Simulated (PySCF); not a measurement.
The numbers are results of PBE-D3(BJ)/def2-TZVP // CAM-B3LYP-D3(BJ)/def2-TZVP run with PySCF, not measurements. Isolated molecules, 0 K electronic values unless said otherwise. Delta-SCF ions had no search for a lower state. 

Reference species (SMILES): `C1C(C1)C` (neutral, multiplicity 1).

```
Item                                       Value
--------------------------------------  --------
HOMO                                    -6.61 eV
HOMO–LUMO gap                            7.39 eV
vertical ionisation energy (Delta-SCF)   9.93 eV
```

Changed species: `C(/C)=C\C`.

Task: What does the change do to the HOMO, HOMO–LUMO gap and vertical ionisation energy (Delta-SCF)?

Result: the HOMO rises by 0.80 eV, to -5.81 eV; the HOMO–LUMO gap falls by 1.86 eV, to 5.53 eV; the vertical ionisation energy (Delta-SCF) falls by 0.89 eV, to 9.04 eV.
